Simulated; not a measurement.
Species: NH3, charge 0, singlet. NH3 (azane, SMILES N).
wB97X-D3(BJ)/def2-SVP geometry:
```xyz
4

N     -0.1206     0.0028    -0.0044
H      0.3162     0.0221    -0.9269
H      0.2815     0.7913     0.5043
H      0.2461    -0.8327     0.4535
```
Charge 0, spin multiplicity 1.

Hartree-Fock and CCSD correlation energies in hartree. Radicals and triplets start from unrestricted determinants; spin-orbit coupling is neglected. Correlated methods leave the cores frozen. No relativity.

```csv
basis,X,E(HF),"E(corr, CCSD)"
cc-pVTZ,3,-56.21704,-0.24831
cc-pVQZ,4,-56.22221,-0.26188
cc-pV5Z,5,-56.22380,withheld
```

Problem. Fit E(corr) = E∞ + A/X³ to X = 3 and 4, predict X = 5, and compare with the run.

Solution. A = (-0.24831 - (-0.26188))/(1/27 - 1/64) = 0.6338; E∞ = -0.26188 - A/64 = -0.27178; at X = 5, E∞ + A/125 = -0.26671. The run gave -0.26627, 0.44 mEh above the prediction. The same form on X = 4 and 5 gives E∞ = -0.27088, 0.91 mEh above the first estimate.
